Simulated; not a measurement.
Reaction: CH5ClOSi (chlorosilylmethanol, SMILES [SiH2](Cl)CO) → CH3O (SMILES O[CH2], doublet) + SiH2Cl (SMILES [SiH2]Cl, doublet) (the C-Si bond breaks)
Each species at its own B3LYP-D3(BJ)/def2-TZVP minimum, one conformer.

Quantity: bond dissociation energy (enthalpy at 298 K, B3LYP-D3(BJ) rigid-rotor harmonic-oscillator terms), in kJ/mol. Radicals and triplets start from unrestricted determinants; spin-orbit coupling is neglected. CBS(X,Y): correlation extrapolated as X^-3, Hartree-Fock from the larger set. A bracket is a step between two methods taken in the basis named. Functionals run without relativity, which enters their misses. Double hybrids freeze cores in their MP2 part. 'core' is core correlation in cc-pwCVTZ (1s frozen past Ne), 'X2C' scalar relativity in cc-pVTZ-DK, both at CCSD(T).

CCSD(T)/CBS(cc-pV(T+d)Z,cc-pV(Q+d)Z) + [CCSDT(Q) - CCSD(T)]/cc-pV(D+d)Z + core + X2C gives 334.7 kJ/mol.

### Question
What does PBE/def2-TZVPD give here, and how do the other levels compare?

### Answer
PBE gives 301.8 kJ/mol, 32.9 kJ/mol below it. Differences of the others: PBE0/def2-TZVPD -29.0; B2PLYP/def2-TZVPD -24.1; CCSD(T)/CBS(cc-pV(T+d)Z,cc-pV(Q+d)Z) + core + X2C 0.4 kJ/mol. Nearer than PBE: PBE0/def2-TZVPD, B2PLYP/def2-TZVPD, CCSD(T)/CBS(cc-pV(T+d)Z,cc-pV(Q+d)Z) + core + X2C.
